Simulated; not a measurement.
System: chalcopyrite ZnSnAs2. Method: PBE-D4 (PAW).

Numerical settings: plane-wave cutoff 520 eV, scalar-relativistic PAW data made under PBE.

Computed at the level's own relaxed cell.

Question: What does this level give for the equilibrium volume per atom, equilibrium lattice constant a and lattice parameter c?

Answer: 
- equilibrium volume per atom: 25.23 Å³/atom
- equilibrium lattice constant a: 5.856 Å
- lattice parameter c: 11.772 Å

Note: the bulk modulus comes from volumes at which shape and atoms were relaxed.

Spin–orbit coupling is not included.

The computed numbers hold no vibrational or temperature effects.

It cost very roughly 18 core-minutes of CPU time.
